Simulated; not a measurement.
A made-up structure of C₃H₅N, singlet:

N1  (-0.251, -1.167, 0.230)
C2  (0.475, 0.054, -0.239)
C3  (-0.189, 1.261, -0.658)
C4  (0.314, -0.442, 1.145)
H5  (-0.296, 1.290, -1.712)
H6  (-1.158, 1.318, -0.233)
H7  (1.439, -0.047, -0.738)
H8  (-0.840, -1.966, -0.002)
H9  (0.492, -0.252, 2.192)
(Å)

It is relaxed with PBE-D4/def2-SVP and then PBE0-D4/def2-TZVP. Atoms count as bonded within 1.22 times the sum of their covalent radii (H–H: 0.88 Å). The end point is not checked to be a true minimum.

Problem. Does its bonding change? (A judgement: the text doesn't fix the answer.)

Solution. By the calculation: No: no bond forms or breaks.

Where it ends: The first stage lowers the energy by 1.64 eV in 12 steps. It ends as C₃H₅N ([CH2][CH]1[CH][NH]1):
N1  (0.023, -1.321, 0.237)
C2  (0.608, -0.082, -0.385)
C3  (-0.337, 0.895, -0.654)
C4  (0.580, -0.450, 1.091)
H5  (-0.144, 1.711, -1.339)
H6  (-1.260, 0.907, -0.089)
H7  (1.512, -0.223, -0.959)
H8  (-0.999, -1.433, 0.206)
H9  (0.003, 0.046, 1.878)
(Å)

Labels in which every atom is bracketed show which atoms are joined, not bond orders.

For scale, one of the runs: PBE0-D4/def2-TZVP relaxation, 154 basis functions, launched by `dft run in.yaml --threads 2 --pin off --events-out ev --progress --plain --max-ram 4352MiB`. Hardware: 2 CPU threads of an Arm Neoverse V2, shared host. Wall time about 18 s.
